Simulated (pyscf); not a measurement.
Routes from Cl–GaH₂ (SMILES [Cl][GaH2]) + H₂O (SMILES O)

Candidate steps break at most two bonds and form at most two. Each was searched with GFN2-xTB (tblite) first. Structures and frequencies: ωB97X-D3(BJ)/def2-SVP in PySCF. Energies: ωB97M-D3(BJ)/def2-TZVP, eV, from the separated reactants, singlet surface; ΔG‡ with ideal gas, 1 atm, RRHO with modes under 100 cm⁻¹ raised to 100, one conformer, R ln 2 for chiral ones without a mode under 150 cm⁻¹.

| products | type | ΔE‡ | ΔE | ΔG‡ 298 K | ΔG‡ 900 K | ν‡ (cm⁻¹) |
|---|---|---|---|---|---|---|
| HO–GaH–Cl + H₂ | four-centre exchange | 0.52 | -0.48 | 0.91 | 1.82 | 1333i |
| Cl–GaH₂ + H₂O | four-centre exchange | 4.47 | 0.00 | 4.70 | 5.51 | 1577i |

Row 1: On the reactant side the descent ends in an adduct with a Ga–O contact, 0.82 eV under the separated species and 1.28 eV under the saddle at ωB97X-D3(BJ)/def2-TZVP. Row 2: A hydrogen on Ga and one on O change places, so the products equal the reactants. On the reactant side the descent ends in an adduct with a Ga–O contact, 0.82 eV under the separated species and 5.43 eV under the saddle at ωB97X-D3(BJ)/def2-TZVP. On the product side the descent ends in an adduct with a Ga–O contact, 0.82 eV under the separated species and 5.44 eV under the saddle at ωB97X-D3(BJ)/def2-TZVP. 

Candidates for which no direct saddle was found, with how the search ended (this doesn't prove that none exists):
- HCl + HO–GaH₂: saddle search did not converge

Plain bond fissions and candidates not yet searched are not listed, and one of them may be faster. Each barrier is that of the saddle found; lower ones may exist. The closed-shell solution at row 2's saddle is unstable to symmetry breaking, so a lower broken-symmetry solution exists there and that barrier is likely too high; row 1's saddle is stable. Elements up to Kr have no core potential and no relativistic terms here.
